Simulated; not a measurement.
**The pair H₂···CHCl₃: a pair, distance and turn**

Method: RKS PBE0-D4/def2-SVPD; program: unnamed code.

### Step 1. Where the work starts

7 atoms, charge 0, spin multiplicity 1.

Atoms are counted from 1 here; the program's logs count them from 0.

Bond lengths: H1–H2 0.767 Å, Cl3–C4 1.784 Å, C4–Cl5 1.785 Å, C4–Cl6 1.784 Å, C4–H7 1.102 Å. Angles: Cl3–C4–Cl5 111.3°, Cl3–C4–Cl6 111.3°, Cl3–C4–H7 107.6°, Cl5–C4–Cl6 111.3°, Cl5–C4–H7 107.5°, Cl6–C4–H7 107.6°.

Coordinates:

```mol
CH3Cl3
  3D, bonds by distance, orders not assigned

  7  5  0  0  0  0  0  0  0  0999 V2000
    0.1715   -0.7577   -2.4013 H   0  0
    0.0403   -0.0476   -2.6597 H   0  0
   -1.0266    1.4468    0.3330 Cl  0  0
   -0.0461    0.1775    1.1136 C   0  0
   -0.7139   -1.4461    0.7926 Cl  0  0
    1.6644    0.2828    0.6196 Cl  0  0
   -0.0896    0.3443    2.2022 H   0  0
  1  2  8  0
  3  4  8  0
  4  5  8  0
  4  6  8  0
  4  7  8  0
M  END
```

This geometry comes from a loose relaxation at PBE in a small basis, which is not shown.

### Step 5. Setting up the map

First coordinate, distance Cl5···H1: 9 values from 2.918 to 5.518 Å. Second coordinate, turn of H1, H2 about its own atom H1: 8 values from −180 to 135 °, periodic.

Nothing else is relaxed (both partners rigid). Energies count from the two partners far apart, frozen as in the relaxed pair, each in its own basis (no counterpoise correction). Points are written as (first, second).

(The set-up runs are not shown.)

### Step 6. The run at (4.656 Å, 90°)

Input file input.yaml:

```yaml
crystal:
  periodic: [false, false, false]
  atoms:
    - { symbol: H, position_ang: [0.482731, -0.551779, -3.60523] }
    - { symbol: H, position_ang: [0.015761, -0.26605, -3.078225] }
    - { symbol: Cl, position_ang: [-1.013976, 1.43296, 0.342122] }
    - { symbol: C, position_ang: [-0.046442, 0.179545, 1.123548] }
    - { symbol: Cl, position_ang: [-0.706969, -1.42761, 0.810183] }
    - { symbol: Cl, position_ang: [1.647493, 0.281771, 0.637463] }
    - { symbol: H, position_ang: [-0.092296, 0.351322, 2.20284] }
basis:
  gaussian: { orbitals: def2-SVPD }
hamiltonian:
  xc: pbe0
  dispersion: d4
output:
  forces: true
```

Launch:

```bash
$ dft run input.yaml --threads 1 --pin off --max-ram 2560MiB --backend cpu --events-out ev --progress --plain --runs-dir out
```

Q: Estimate wall time and peak memory on 1 thread of AMD EPYC 7B13 (Zen 3), shared host.

About 4.8 s, with a peak of 0.29 GiB.
